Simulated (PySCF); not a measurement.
# Calibrating a computed vertical ionisation energy

Computed at ωB97X-D3(BJ)/ma-def2-TZVP // PBE0-D3(BJ)/ma-def2-SVP with PySCF (density fitting, grid level 2). The prefix ma- adds one diffuse s and one diffuse p function on all atoms but H.

```json
{"molecule": "methylethyl, `C[CH]C` (C3H7•, doublet)", "computed / eV": "7.70", "measured / eV": "7.67"}
{"molecule": "2-methylallyl radical, `[CH2]C(=C)C` (C4H7•, doublet)", "computed / eV": "7.94", "measured / eV": "7.95"}
{"molecule": "cyclohexene, `C1=CCCCC1` (C6H10)", "computed / eV": "9.01", "measured / eV": "9.12"}
{"molecule": "`C=CC1CCC1` (C6H10)", "computed / eV": "9.42", "measured / eV": "?"}
{"molecule": "allyl chloride, `C=CCCl` (C3H5Cl)", "computed / eV": "10.29", "measured / eV": "10.27"}
{"molecule": "vinyl fluoride, `C=CF` (C2H3F)", "computed / eV": "10.44", "measured / eV": "10.60"}
{"molecule": "2-chloroacrylonitrile, `C=C(Cl)C#N` (C3H2ClN)", "computed / eV": "10.63", "measured / eV": "10.58"}
{"molecule": "`C#C` (C2H2)", "computed / eV": "11.31", "measured / eV": "11.46"}
```

**Question.** Fit a straight line to the complete rows and predict the measured value of `C=CC1CCC1` (C6H10).

**Answer.** measured = -0.192 + 1.025·computed (7 points, rms 0.08 eV, correlation 0.998). At 9.42 this gives 9.46 eV; the measured value is 9.44 eV, so the fit is off by 0.02.

Measured values: NIST Chemistry WebBook, evaluated or the median of agreeing entries.

(`C=CC1CCC1` (C6H10)) Structures, frequencies and single points took 68 min of wall time on 1 thread of Arm Neoverse V2 (shared host), launched as `OMP_NUM_THREADS=1 python redox_run.py task.json out`.
